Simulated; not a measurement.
Born–Oppenheimer molecular dynamics of H$_{5}$N$_{2}$ (7 atoms, charge 0, multiplicity 2). It starts at the highest image of a converged band. Of that band: The profile has 3 maxima (images 2, 5, 8) with wells between them (images 4, 6): this band takes more than one step, which may be the mechanism or a detour left from its start path. A vibrational analysis at the climbing image gives one clearly imaginary mode, 1228i cm⁻¹: a first-order saddle point.

These are results of UKS BLYP-D4/def2-SVP, not measurements.

- ensemble: NVE (velocity Verlet)
- time step: 0.5 fs
- steps asked: 200
- starting velocities drawn for: 300 K
- seed: 7643

Frames 0.5 fs apart, positions in Å, forces in eV/Å.

Velocities at 50.0 fs (Å/ps):

```
H 30.91 -5.31 -0.83
N -1.31 1.11 -4.46
N -0.29 0.18 5.79
H 5.54 18.28 9.12
H -0.61 -21.84 -22.58
H -17.79 -2.17 1.22
H 4.21 -6.90 -5.34
```

```xyz
7
Properties=species:S:1:pos:R:3:forces:R:3 time_fs=50.0 energy_less_start_eV=0.005 T=293
H 1.001 -0.234 -0.666 0.50 -0.13 1.18
N 0.480 0.090 -1.460 -0.68 -0.51 -1.36
N 0.042 -0.391 1.514 0.63 -0.34 -0.31
H -0.019 0.949 -1.263 -0.04 0.70 0.46
H -0.276 -0.599 -1.603 0.16 -0.11 -0.03
H -0.980 -0.448 1.378 -0.55 0.01 -0.05
H 0.164 0.605 1.773 -0.03 0.37 0.11
7
Properties=species:S:1:pos:R:3:forces:R:3 time_fs=50.5 energy_less_start_eV=-0.012 T=318
H 1.017 -0.237 -0.665 0.16 0.02 0.72
N 0.479 0.091 -1.462 -0.68 -0.59 -0.93
N 0.042 -0.391 1.516 0.25 -0.54 -0.40
H -0.016 0.959 -1.258 0.07 0.35 0.38
H -0.276 -0.610 -1.615 0.39 0.18 0.08
H -0.989 -0.449 1.379 -0.17 0.06 0.00
H 0.166 0.602 1.770 -0.03 0.53 0.14
7
Properties=species:S:1:pos:R:3:forces:R:3 time_fs=51.0 energy_less_start_eV=-0.011 T=317
H 1.034 -0.239 -0.663 -0.20 0.19 0.24
N 0.478 0.091 -1.465 -0.60 -0.63 -0.47
N 0.042 -0.391 1.519 -0.11 -0.69 -0.47
H -0.013 0.970 -1.252 0.18 -0.03 0.30
H -0.275 -0.620 -1.626 0.56 0.44 0.18
H -0.999 -0.450 1.379 0.20 0.10 0.05
H 0.168 0.600 1.768 -0.04 0.63 0.17
7
Properties=species:S:1:pos:R:3:forces:R:3 time_fs=51.5 energy_less_start_eV=0.005 T=292
H 1.050 -0.242 -0.659 -0.55 0.33 -0.20
N 0.477 0.091 -1.467 -0.48 -0.62 -0.03
N 0.042 -0.391 1.522 -0.42 -0.77 -0.52
H -0.010 0.980 -1.245 0.28 -0.39 0.20
H -0.273 -0.630 -1.636 0.68 0.64 0.28
H -1.009 -0.451 1.380 0.53 0.13 0.10
H 0.170 0.600 1.766 -0.05 0.68 0.17
7
Properties=species:S:1:pos:R:3:forces:R:3 time_fs=52.0 energy_less_start_eV=0.032 T=251
H 1.064 -0.243 -0.657 -0.84 0.44 -0.56
N 0.476 0.092 -1.470 -0.31 -0.56 0.35
N 0.041 -0.392 1.524 -0.65 -0.77 -0.55
H -0.006 0.990 -1.238 0.35 -0.70 0.11
H -0.269 -0.638 -1.647 0.73 0.78 0.35
H -1.017 -0.451 1.381 0.79 0.16 0.14
H 0.172 0.601 1.765 -0.07 0.65 0.16
7
Properties=species:S:1:pos:R:3:forces:R:3 time_fs=52.5 energy_less_start_eV=0.061 T=208
H 1.077 -0.244 -0.655 -1.06 0.51 -0.84
N 0.475 0.092 -1.472 -0.11 -0.46 0.66
N 0.041 -0.392 1.527 -0.81 -0.70 -0.55
H -0.001 0.998 -1.230 0.38 -0.94 0.03
H -0.263 -0.644 -1.656 0.72 0.85 0.41
H -1.023 -0.451 1.382 0.98 0.19 0.16
H 0.173 0.604 1.764 -0.10 0.55 0.13
7
Properties=species:S:1:pos:R:3:forces:R:3 time_fs=53.0 energy_less_start_eV=0.082 T=176
H 1.087 -0.243 -0.656 -1.21 0.55 -1.03
N 0.474 0.092 -1.475 0.11 -0.33 0.90
N 0.041 -0.393 1.530 -0.88 -0.56 -0.52
H 0.004 1.004 -1.223 0.38 -1.11 -0.05
H -0.256 -0.648 -1.664 0.64 0.86 0.44
H -1.027 -0.451 1.384 1.08 0.20 0.18
H 0.175 0.608 1.763 -0.13 0.40 0.09
7
Properties=species:S:1:pos:R:3:forces:R:3 time_fs=53.5 energy_less_start_eV=0.090 T=162
H 1.094 -0.241 -0.659 -1.28 0.54 -1.12
N 0.473 0.092 -1.477 0.35 -0.17 1.06
N 0.040 -0.393 1.532 -0.87 -0.37 -0.48
H 0.011 1.007 -1.215 0.34 -1.20 -0.11
H -0.247 -0.650 -1.671 0.51 0.80 0.44
H -1.028 -0.450 1.386 1.10 0.20 0.18
H 0.176 0.614 1.763 -0.16 0.21 0.04
7
Properties=species:S:1:pos:R:3:forces:R:3 time_fs=54.0 energy_less_start_eV=0.086 T=169
H 1.099 -0.237 -0.664 -1.26 0.49 -1.13
N 0.472 0.092 -1.479 0.60 0.00 1.13
N 0.040 -0.394 1.534 -0.78 -0.16 -0.43
H 0.019 1.008 -1.208 0.27 -1.20 -0.16
H -0.237 -0.651 -1.677 0.32 0.67 0.42
H -1.027 -0.448 1.388 1.04 0.20 0.17
H 0.177 0.619 1.762 -0.18 0.00 0.00
7
Properties=species:S:1:pos:R:3:forces:R:3 time_fs=54.5 energy_less_start_eV=0.071 T=192
H 1.100 -0.233 -0.673 -1.16 0.40 -1.04
N 0.471 0.092 -1.481 0.84 0.18 1.13
N 0.039 -0.395 1.536 -0.62 0.05 -0.36
H 0.027 1.005 -1.201 0.16 -1.11 -0.19
H -0.227 -0.649 -1.682 0.09 0.49 0.37
H -1.023 -0.446 1.391 0.89 0.18 0.14
H 0.177 0.625 1.762 -0.20 -0.20 -0.04
7
Properties=species:S:1:pos:R:3:forces:R:3 time_fs=55.0 energy_less_start_eV=0.052 T=220
H 1.098 -0.228 -0.684 -0.97 0.28 -0.86
N 0.470 0.092 -1.483 1.06 0.36 1.02
N 0.038 -0.395 1.538 -0.39 0.26 -0.29
H 0.035 1.000 -1.195 0.02 -0.94 -0.20
H -0.215 -0.647 -1.687 -0.17 0.26 0.30
H -1.018 -0.444 1.395 0.66 0.16 0.11
H 0.177 0.630 1.761 -0.21 -0.37 -0.08
7
Properties=species:S:1:pos:R:3:forces:R:3 time_fs=55.5 energy_less_start_eV=0.037 T=243
H 1.094 -0.221 -0.697 -0.69 0.12 -0.59
N 0.470 0.092 -1.484 1.23 0.51 0.82
N 0.037 -0.396 1.540 -0.10 0.43 -0.23
H 0.044 0.993 -1.189 -0.16 -0.68 -0.18
H -0.205 -0.643 -1.690 -0.44 0.01 0.21
H -1.010 -0.441 1.398 0.37 0.13 0.07
H 0.176 0.635 1.761 -0.21 -0.51 -0.10
```

Of the whole run (100 fs, mean temperature of the second half 170 K): The conserved energy stayed within 0.28 meV per atom of its start (net change 0.017 meV per atom), so the integration is sound. The temperature averaged 0.57 of the 300 K drawn at the start: a run that starts near a minimum puts about half its kinetic energy into the potential. A run of 0.1 ps of so small a system gives no equilibrium averages.

Time of the run: 5.1 min on 1 CPU thread of a shared host.
